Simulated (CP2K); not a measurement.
# C2H5Si (SMILES [H]/[C]=C/[SiH3]), step by step

Wanted: a structure relaxation (GFN2-xTB), then a structure relaxation (GFN2-xTB), then a structure relaxation (GFN2-xTB), then a geometry optimisation (GFN2-xTB), then a structure relaxation (GFN2-xTB), then a geometry optimisation (GFN2-xTB) of C2H5Si. 

The calculation is run with CP2K 2026.2.

2 further runs of the same task are left out: 1 that didn't finish, 1 set aside as unsound or not needed.

## (1) The molecule

C2H5Si: 8 atoms, total charge 0, spin state doublet. SMILES: `[H]/[C]=C/[SiH3]`. One bond was lengthened or shortened from a relaxed shape. The run starts from this shape.

Bond lengths: C1–C2 1.276 Å, C2–Si3 1.927 Å, C1–H4 1.051 Å, C2–H5 0.984 Å, Si3–H6 1.464 Å, Si3–H7 1.462 Å, Si3–H8 1.462 Å. Angles: C1–C2–Si3 121.9°, C1–C2–H5 124.4°, Si3–C2–H5 113.7°, C2–C1–H4 173.6°, C2–Si3–H6 108.2°, C2–Si3–H7 108.6°, C2–Si3–H8 108.5°, H6–Si3–H7 110.3°, H6–Si3–H8 110.4°, H7–Si3–H8 110.7°.

## (2) A structure relaxation at GFN2-xTB (held atoms (5, 2), held value 0.9838 angstrom, restraint k 0.5 a.u.) (run 1)

mol.inp

```
&GLOBAL
   PROJECT mol
   RUN_TYPE GEO_OPT
   PRINT_LEVEL LOW
&END GLOBAL

&FORCE_EVAL
   METHOD QS
   &DFT
      MULTIPLICITY 2
      UNRESTRICTED_KOHN_SHAM T
      ! Quickstep
      &QS
         METHOD XTB
         EPS_DEFAULT 1.0E-10
         &XTB
            GFN_TYPE TBLITE
            &TBLITE
               METHOD GFN2
            &END TBLITE
            CHECK_ATOMIC_CHARGES F
         &END XTB
      &END QS
      ! no periodic images
      &POISSON
         PERIODIC NONE
         POISSON_SOLVER ANALYTIC
      &END POISSON
      &SCF
         SCF_GUESS ATOMIC
         EPS_SCF 1.0E-07
         MAX_SCF 150
         ADDED_MOS 4
         &DIAGONALIZATION
            ALGORITHM STANDARD
         &END DIAGONALIZATION
         &MIXING
            METHOD DIRECT_P_MIXING
            ALPHA 0.4
         &END MIXING
         &SMEAR ON
            METHOD FERMI_DIRAC
            ELECTRONIC_TEMPERATURE [K] 300
         &END SMEAR
      &END SCF
      &PRINT
         &MOMENTS
            PERIODIC F
            REFERENCE COM
            MAX_MOMENT 1
         &END MOMENTS
         &MULLIKEN OFF
         &END MULLIKEN
         &HIRSHFELD OFF
         &END HIRSHFELD
      &END PRINT
   &END DFT
   &SUBSYS
      &CELL
         ABC 18.9 19 20.2
         PERIODIC NONE
      &END CELL
      &COORD
         C      8.530165     9.643476     8.881745
         C      9.182855    10.062226     9.895465
         Si     9.978045     8.852006    11.166615
         H      7.976575     9.411306     8.019355
         H      9.327766    11.011574    10.109007
         H     10.673605     9.646976    12.180645
         H     10.923425     7.988426    10.461145
         H      8.914775     8.060046    11.782565
      &END COORD
      &COLVAR
         &DISTANCE
            ATOMS 5 2
         &END DISTANCE
      &END COLVAR
   &END SUBSYS
&END FORCE_EVAL

! ionic moves
&MOTION
   &GEO_OPT
      OPTIMIZER BFGS
      MAX_ITER 100
      MAX_FORCE 0.001
      RMS_FORCE 6.7E-04
   &END GEO_OPT
   &CONSTRAINT
      &COLLECTIVE
         COLVAR 1
         INTERMOLECULAR T
         TARGET [angstrom] 0.9838
         &RESTRAINT
            K 0.5
         &END RESTRAINT
      &END COLLECTIVE
   &END CONSTRAINT
   &PRINT
      &TRAJECTORY
         &EACH
            GEO_OPT 1
         &END EACH
      &END TRAJECTORY
      &FORCES ON
         &EACH
            GEO_OPT 1
         &END EACH
      &END FORCES
      &RESTART OFF
      &END RESTART
      &RESTART_HISTORY OFF
      &END RESTART_HISTORY
   &END PRINT
&END MOTION
```

Command:

```
OMP_NUM_THREADS=1 cp2k.psmp mol.inp > mol.out
```

The program printed:

```text
CP2K| version string:                                       CP2K version 2026.2
[...]
 GLOBAL| Method name                                                        CP2K
[...]
 GLOBAL| Run type                                                        GEO_OPT
[...]
                             - Atoms:                                          8
[...]
                             - Spherical basis functions:                     22
[...]
 Number of electrons:                                                          9
[...]
  *** SCF run converged in    22 steps ***
[...]
 ENERGY| Total FORCE_EVAL ( QS ) energy [hartree]             -8.414647419108068
[...]
 OPT| Step number                                                              0
[...]
 OPT| Total energy [hartree]                                       -8.4146474191
[...]
 OPT| Step number                                                             28
[...]
 OPT| Total energy [hartree]                                       -8.4196031013
[...]
 OPT| Step number                                                             29
[...]
 OPT| Total energy [hartree]                                       -8.4196035641
[...]
 ***                    GEOMETRY OPTIMIZATION COMPLETED                      ***
[...]
  *** SCF run converged in     2 steps ***
[...]
  Fermi energy:                                                -0.30252302192948
[...]
 TB_DIPOLE| Moment [Debye]          0.34725014       0.02603149       0.54671343
 TB_DIPOLE| Derivative [a.u.]       0.00000000       0.00000000       0.00000000
 ENERGY| Total FORCE_EVAL ( QS ) energy [hartree]             -8.419603564117537
[...]
```

Run time: 2 s. Hardware: 1 thread of Intel Xeon 6975P-C (Granite Rapids), shared host; peak memory 0.19 GiB.

The path in brief:

| step | energy from the first frame kept (eV) |
| --- | --- |
| 1 | 0.0000 |
| 3 | -0.1265 |
| 5 | -0.1277 |
| 7 | -0.1284 |
| 9 | 0.1177 |
| 11 | -0.1353 |
| 13 | -0.1420 |
| 15 | 0.1074 |
| 17 | -0.1673 |
| 19 | -0.1755 |
| 21 | -0.1827 |
| 23 | -0.1859 |
| 25 | -0.1890 |
| 27 | -0.1894 |
| 29 | -0.1895 |
| 30 | -0.1895 |

After the run. Bond lengths: C1–C2 1.297 Å, C2–Si3 1.904 Å, C1–H4 1.065 Å, C2–H5 1.014 Å, Si3–H6 1.466 Å, Si3–H7 1.463 Å, Si3–H8 1.463 Å. Angles: C1–C2–Si3 120.2°, C1–C2–H5 123.6°, Si3–C2–H5 116.1°, C2–C1–H4 142.2°, C2–Si3–H6 107.8°, C2–Si3–H7 109.6°, C2–Si3–H8 109.5°, H6–Si3–H7 109.9°, H6–Si3–H8 109.8°, H7–Si3–H8 110.3°.

## (3) A structure relaxation at GFN2-xTB (held atoms (5, 2), held value 1.0385 angstrom, restraint k 0.5 a.u.) (run 2)

calc.inp

```
&FORCE_EVAL
   METHOD QUICKSTEP
   &DFT
      CHARGE 0
      MULTIPLICITY 2
      UKS T
      &QS
         METHOD XTB
         EPS_DEFAULT 1.0E-10
         &XTB
            GFN_TYPE TBLITE
            &TBLITE
               METHOD GFN2
            &END TBLITE
            CHECK_ATOMIC_CHARGES F
         &END XTB
      &END QS
      &POISSON
         PERIODIC NONE
         POISSON_SOLVER ANALYTIC
      &END POISSON
      &SCF
         SCF_GUESS ATOMIC
         EPS_SCF 1.0E-07
         MAX_SCF 150
         ADDED_MOS 4
         &DIAGONALIZATION
            ALGORITHM STANDARD
         &END DIAGONALIZATION
         &MIXING
            METHOD DIRECT_P_MIXING
            ALPHA 0.4
         &END MIXING
         &SMEAR ON
            METHOD FERMI_DIRAC
            ELECTRONIC_TEMPERATURE [K] 300
         &END SMEAR
      &END SCF
      ! extra output
      &PRINT
         &MOMENTS
            PERIODIC F
            REFERENCE COM
            MAX_MOMENT 1
         &END MOMENTS
         &MULLIKEN OFF
         &END MULLIKEN
         &HIRSHFELD OFF
         &END HIRSHFELD
      &END PRINT
   &END DFT
   &SUBSYS
      ! box in angstrom
      &CELL
         ABC [angstrom] 18.9 19.1 20.2
         PERIODIC NONE
      &END CELL
      &COORD
         C      8.530165     9.667084     8.881745
         C      9.182855    10.085834     9.895465
         Si     9.978045     8.875614    11.166615
         H      7.976575     9.434914     8.019355
         H      9.335824    11.087966    10.120880
         H     10.673605     9.670584    12.180645
         H     10.923425     8.012034    10.461145
         H      8.914775     8.083654    11.782565
      &END COORD
      &COLVAR
         &DISTANCE
            ATOMS 5 2
         &END DISTANCE
      &END COLVAR
   &END SUBSYS
&END FORCE_EVAL
&MOTION
   &GEO_OPT
      OPTIMIZER BFGS
      MAX_ITER 100
      MAX_FORCE 0.001
      RMS_FORCE 6.7E-04
   &END GEO_OPT
   &CONSTRAINT
      &COLLECTIVE
         COLVAR 1
         INTERMOLECULAR T
         TARGET [angstrom] 1.0385
         &RESTRAINT
            K 0.5
         &END RESTRAINT
      &END COLLECTIVE
   &END CONSTRAINT
   ! extra output
   &PRINT
      &TRAJECTORY
         &EACH
            GEO_OPT 1
         &END EACH
      &END TRAJECTORY
      &FORCES ON
         &EACH
            GEO_OPT 1
         &END EACH
      &END FORCES
      &RESTART OFF
      &END RESTART
      &RESTART_HISTORY OFF
      &END RESTART_HISTORY
   &END PRINT
&END MOTION
&GLOBAL
   PROJECT_NAME calc
   RUN_TYPE GEO_OPT
   PRINT_LEVEL LOW
&END GLOBAL
```

Command:

```
OMP_NUM_THREADS=1 cp2k.psmp -i calc.inp > calc.out 2>&1
```

The program printed:

```text
CP2K| version string:                                       CP2K version 2026.2
[...]
 GLOBAL| Method name                                                        CP2K
[...]
 GLOBAL| Run type                                                        GEO_OPT
[...]
                             - Atoms:                                          8
[...]
                             - Spherical basis functions:                     22
[...]
 Number of electrons:                                                          9
[...]
  *** SCF run converged in    22 steps ***
[...]
 ENERGY| Total FORCE_EVAL ( QS ) energy [hartree]             -8.420861776493316
[...]
 OPT| Step number                                                              0
[...]
 OPT| Total energy [hartree]                                       -8.4208617765
[...]
 OPT| Step number                                                             27
[...]
 OPT| Total energy [hartree]                                       -8.4238399636
[...]
 OPT| Step number                                                             28
[...]
 OPT| Total energy [hartree]                                       -8.4238402175
[...]
 ***                    GEOMETRY OPTIMIZATION COMPLETED                      ***
[...]
  *** SCF run converged in     2 steps ***
[...]
  Fermi energy:                                                -0.30345958234814
[...]
 TB_DIPOLE| Moment [Debye]          0.33856182       0.03508319       0.53408268
 TB_DIPOLE| Derivative [a.u.]       0.00000000       0.00000000       0.00000000
 ENERGY| Total FORCE_EVAL ( QS ) energy [hartree]             -8.423840217545312
[...]
```

Run time: 2 s. Hardware: 1 thread of Intel Xeon 6975P-C (Granite Rapids), shared host; peak memory 0.19 GiB.

Step by step:

| step | energy from the first frame kept (eV) |
| --- | --- |
| 1 | 0.0000 |
| 3 | -0.0283 |
| 5 | -0.0296 |
| 7 | 4.7967 |
| 9 | 6.9955 |
| 11 | 0.4082 |
| 13 | -0.0203 |
| 15 | -0.0626 |
| 17 | -0.0773 |
| 19 | -0.0852 |
| 21 | -0.0903 |
| 23 | -0.0920 |
| 25 | -0.0924 |
| 27 | -0.0925 |
| 29 | -0.0925 |

After the run. Bond lengths: C1–C2 1.296 Å, C2–Si3 1.902 Å, C1–H4 1.065 Å, C2–H5 1.052 Å, Si3–H6 1.466 Å, Si3–H7 1.463 Å, Si3–H8 1.464 Å. Angles: C1–C2–Si3 121.1°, C1–C2–H5 123.0°, Si3–C2–H5 115.9°, C2–C1–H4 142.4°, C2–Si3–H6 107.8°, C2–Si3–H7 109.6°, C2–Si3–H8 109.5°, H6–Si3–H7 109.9°, H6–Si3–H8 109.8°, H7–Si3–H8 110.1°.

## (4) A structure relaxation at GFN2-xTB (held atoms (5, 2), held value 1.0932 angstrom, restraint k 0.5 a.u.) (run 3)

mol.inp

```
&GLOBAL
  PROJECT_NAME mol
  RUN_TYPE GEO_OPT
  PRINT_LEVEL LOW
&END GLOBAL
&FORCE_EVAL
  METHOD Quickstep
  &DFT
    CHARGE 0
    MULTIPLICITY 2
    SPIN_POLARIZED T
    &QS
      METHOD XTB
      EPS_DEFAULT 1.0E-10
      &XTB
        GFN_TYPE TBLITE
        &TBLITE
          METHOD GFN2
        &END TBLITE
        CHECK_ATOMIC_CHARGES F
      &END XTB
    &END QS
    ! isolated system
    &POISSON
      PERIODIC NONE
      POISSON_SOLVER ANALYTIC
    &END POISSON
    &SCF
      SCF_GUESS ATOMIC
      EPS_SCF 1.0E-07
      MAX_SCF 150
      ADDED_MOS 4
      &DIAGONALIZATION
        ALGORITHM STANDARD
      &END DIAGONALIZATION
      &MIXING
        METHOD DIRECT_P_MIXING
        ALPHA 0.4
      &END MIXING
      &SMEAR ON
        METHOD FERMI_DIRAC
        ELECTRONIC_TEMPERATURE [K] 300
      &END SMEAR
    &END SCF
    ! extra output
    &PRINT
      &MOMENTS
        PERIODIC F
        REFERENCE COM
        MAX_MOMENT 1
      &END MOMENTS
      &MULLIKEN OFF
      &END MULLIKEN
      &HIRSHFELD OFF
      &END HIRSHFELD
    &END PRINT
  &END DFT
  ! structure
  &SUBSYS
    ! box in angstrom
    &CELL
      ABC [angstrom] 18.9 19.1 20.2
      PERIODIC NONE
    &END CELL
    &COORD
      C      8.530165     9.640691     8.881745
      C      9.182855    10.059441     9.895465
      Si     9.978045     8.849221    11.166615
      H      7.976575     9.408521     8.019355
      H      9.343881    11.114359    10.132753
      H     10.673605     9.644191    12.180645
      H     10.923425     7.985641    10.461145
      H      8.914775     8.057261    11.782565
    &END COORD
    &COLVAR
      &DISTANCE
        ATOMS 5 2
      &END DISTANCE
    &END COLVAR
  &END SUBSYS
&END FORCE_EVAL
! ionic moves
&MOTION
  &GEO_OPT
    OPTIMIZER BFGS
    MAX_ITER 100
    MAX_FORCE 0.001
    RMS_FORCE 6.7E-04
  &END GEO_OPT
  &CONSTRAINT
    &COLLECTIVE
      COLVAR 1
      INTERMOLECULAR T
      TARGET [angstrom] 1.0932
      &RESTRAINT
        K 0.5
      &END RESTRAINT
    &END COLLECTIVE
  &END CONSTRAINT
  ! extra output
  &PRINT
    &TRAJECTORY
      &EACH
        GEO_OPT 1
      &END EACH
    &END TRAJECTORY
    &FORCES ON
      &EACH
        GEO_OPT 1
      &END EACH
    &END FORCES
    &RESTART OFF
    &END RESTART
    &RESTART_HISTORY OFF
    &END RESTART_HISTORY
  &END PRINT
&END MOTION
```

Command:

```
OMP_NUM_THREADS=1 cp2k.psmp mol.inp > mol.out
```

The program printed:

```text
CP2K| version string:                                       CP2K version 2026.2
[...]
 GLOBAL| Method name                                                        CP2K
[...]
 GLOBAL| Run type                                                        GEO_OPT
[...]
                             - Atoms:                                          8
[...]
                             - Spherical basis functions:                     22
[...]
 Number of electrons:                                                          9
[...]
  *** SCF run converged in    22 steps ***
[...]
 ENERGY| Total FORCE_EVAL ( QS ) energy [hartree]             -8.422599182791359
[...]
 OPT| Step number                                                              0
[...]
 OPT| Total energy [hartree]                                       -8.4225991828
[...]
 OPT| Step number                                                             21
[...]
 OPT| Total energy [hartree]                                       -8.4251803944
[...]
 OPT| Step number                                                             22
[...]
 OPT| Total energy [hartree]                                       -8.4251807035
[...]
 ***                    GEOMETRY OPTIMIZATION COMPLETED                      ***
[...]
  *** SCF run converged in     2 steps ***
[...]
  Fermi energy:                                                -0.30432384996992
[...]
 TB_DIPOLE| Moment [Debye]          0.33092383      -0.02228705       0.52299954
 TB_DIPOLE| Derivative [a.u.]       0.00000000       0.00000000       0.00000000
 ENERGY| Total FORCE_EVAL ( QS ) energy [hartree]             -8.425180703511726
[...]
```

Run time: 1.6 s. Hardware: 1 thread of Intel Xeon 6975P-C (Granite Rapids), shared host; peak memory 0.19 GiB.

Steps, from the record of the run:

| step | energy from the first frame kept (eV) |
| --- | --- |
| 1 | 0.0000 |
| 2 | -0.0010 |
| 3 | -0.0012 |
| 4 | -0.0018 |
| 5 | 9.4567 |
| 6 | -0.0070 |
| 7 | -0.0138 |
| 8 | -0.0056 |
| 9 | -0.0232 |
| 10 | -0.0446 |
| 11 | -0.0530 |
| 12 | -0.0603 |
| 13 | -0.0648 |
| 14 | -0.0657 |
| 15 | -0.0661 |
| 16 | -0.0664 |
| 17 | -0.0664 |
| 18 | -0.0665 |
| 19 | -0.0666 |
| 20 | -0.0666 |
| 21 | -0.0666 |
| 22 | -0.0667 |
| 23 | -0.0667 |

After the run. Bond lengths: C1–C2 1.294 Å, C2–Si3 1.899 Å, C1–H4 1.065 Å, C2–H5 1.094 Å, Si3–H6 1.466 Å, Si3–H7 1.463 Å, Si3–H8 1.464 Å. Angles: C1–C2–Si3 122.1°, C1–C2–H5 122.3°, Si3–C2–H5 115.5°, C2–C1–H4 142.7°, C2–Si3–H6 107.8°, C2–Si3–H7 109.6°, C2–Si3–H8 109.5°, H6–Si3–H7 109.9°, H6–Si3–H8 109.9°, H7–Si3–H8 110.1°.

## (5) A geometry optimisation at GFN2-xTB (held atoms (5, 2), held value 1.1478 angstrom, restraint k 0.5 a.u.) (run 4)

calc.inp

```
&GLOBAL
  PROJECT_NAME calc
  RUN_TYPE GEO_OPT
  PRINT_LEVEL LOW
&END GLOBAL

&FORCE_EVAL
  METHOD QUICKSTEP
  &DFT
    MULTIPLICITY 2
    UKS T
    &QS
      METHOD XTB
      EPS_DEFAULT 1.0E-10
      &XTB
        GFN_TYPE TBLITE
        &TBLITE
          METHOD GFN2
        &END TBLITE
        CHECK_ATOMIC_CHARGES F
      &END XTB
    &END QS
    &POISSON
      PERIODIC NONE
      POISSON_SOLVER ANALYTIC
    &END POISSON
    &SCF
      SCF_GUESS ATOMIC
      EPS_SCF 1.0E-07
      MAX_SCF 150
      ADDED_MOS 4
      &DIAGONALIZATION
        ALGORITHM STANDARD
      &END DIAGONALIZATION
      &MIXING
        METHOD DIRECT_P_MIXING
        ALPHA 0.4
      &END MIXING
      &SMEAR ON
        METHOD FERMI_DIRAC
        ELECTRONIC_TEMPERATURE [K] 300
      &END SMEAR
    &END SCF
    &PRINT
      &MOMENTS
        PERIODIC F
        REFERENCE COM
        MAX_MOMENT 1
      &END MOMENTS
      &MULLIKEN OFF
      &END MULLIKEN
      &HIRSHFELD OFF
      &END HIRSHFELD
    &END PRINT
  &END DFT
  &SUBSYS
    &CELL
      ABC 18.9 19.2 20.2
      PERIODIC NONE
    &END CELL
    &COORD
      C      8.530165     9.664347     8.881745
      C      9.182855    10.083097     9.895465
      Si     9.978045     8.872877    11.166615
      H      7.976575     9.432177     8.019355
      H      9.351923    11.190703    10.144605
      H     10.673605     9.667847    12.180645
      H     10.923425     8.009297    10.461145
      H      8.914775     8.080917    11.782565
    &END COORD
    &COLVAR
      &DISTANCE
        ATOMS 5 2
      &END DISTANCE
    &END COLVAR
  &END SUBSYS
&END FORCE_EVAL

&MOTION
  &GEO_OPT
    OPTIMIZER BFGS
    MAX_ITER 100
    MAX_FORCE 0.001
    RMS_FORCE 6.7E-04
  &END GEO_OPT
  &CONSTRAINT
    &COLLECTIVE
      COLVAR 1
      INTERMOLECULAR T
      TARGET [angstrom] 1.1478
      &RESTRAINT
        K 0.5
      &END RESTRAINT
    &END COLLECTIVE
  &END CONSTRAINT
  &PRINT
    &TRAJECTORY
      &EACH
        GEO_OPT 1
      &END EACH
    &END TRAJECTORY
    &FORCES ON
      &EACH
        GEO_OPT 1
      &END EACH
    &END FORCES
    &RESTART OFF
    &END RESTART
    &RESTART_HISTORY OFF
    &END RESTART_HISTORY
  &END PRINT
&END MOTION
```

Command:

```
OMP_NUM_THREADS=1 cp2k.psmp -i calc.inp > calc.out 2>&1
```

The program printed:

```text
CP2K| version string:                                       CP2K version 2026.2
[...]
 GLOBAL| Method name                                                        CP2K
[...]
 GLOBAL| Run type                                                        GEO_OPT
[...]
                             - Atoms:                                          8
[...]
                             - Spherical basis functions:                     22
[...]
 Number of electrons:                                                          9
[...]
  *** SCF run converged in    22 steps ***
[...]
 ENERGY| Total FORCE_EVAL ( QS ) energy [hartree]             -8.421309889145997
[...]
 OPT| Step number                                                              0
[...]
 OPT| Total energy [hartree]                                       -8.4213098891
[...]
 OPT| Step number                                                             22
[...]
 OPT| Total energy [hartree]                                       -8.4242197263
[...]
 OPT| Step number                                                             23
[...]
 OPT| Total energy [hartree]                                       -8.4242203782
[...]
 ***                    GEOMETRY OPTIMIZATION COMPLETED                      ***
[...]
  *** SCF run converged in     2 steps ***
[...]
  Fermi energy:                                                -0.30536652698700
[...]
 TB_DIPOLE| Moment [Debye]          0.32140167      -0.04654442       0.50740768
 TB_DIPOLE| Derivative [a.u.]       0.00000000       0.00000000       0.00000000
 ENERGY| Total FORCE_EVAL ( QS ) energy [hartree]             -8.424220378159998
[...]
```

Run time: 2 s. Hardware: 1 thread of Intel Xeon 6975P-C (Granite Rapids), shared host; peak memory 0.19 GiB.

Step by step:

| step | energy from the first frame kept (eV) |
| --- | --- |
| 1 | 0.0000 |
| 2 | -0.0221 |
| 3 | -0.0228 |
| 4 | -0.0240 |
| 5 | -0.0278 |
| 6 | 0.1409 |
| 7 | -0.0307 |
| 8 | -0.0339 |
| 9 | 0.0360 |
| 10 | -0.0488 |
| 11 | -0.0616 |
| 12 | 0.0993 |
| 13 | -0.0738 |
| 14 | -0.0804 |
| 15 | -0.0846 |
| 16 | -0.0877 |
| 17 | -0.0885 |
| 18 | -0.0894 |
| 19 | -0.0896 |
| 20 | -0.0898 |
| 21 | -0.0899 |
| 22 | -0.0900 |
| 23 | -0.0900 |
| 24 | -0.0900 |

After the run. Bond lengths: C1–C2 1.291 Å, C2–Si3 1.896 Å, C1–H4 1.065 Å, C2–H5 1.138 Å, Si3–H6 1.466 Å, Si3–H7 1.464 Å, Si3–H8 1.464 Å. Angles: C1–C2–Si3 123.3°, C1–C2–H5 121.7°, Si3–C2–H5 115.0°, C2–C1–H4 143.1°, C2–Si3–H6 108.0°, C2–Si3–H7 109.6°, C2–Si3–H8 109.5°, H6–Si3–H7 109.9°, H6–Si3–H8 109.8°, H7–Si3–H8 110.0°.

[end of part 1 of 2]
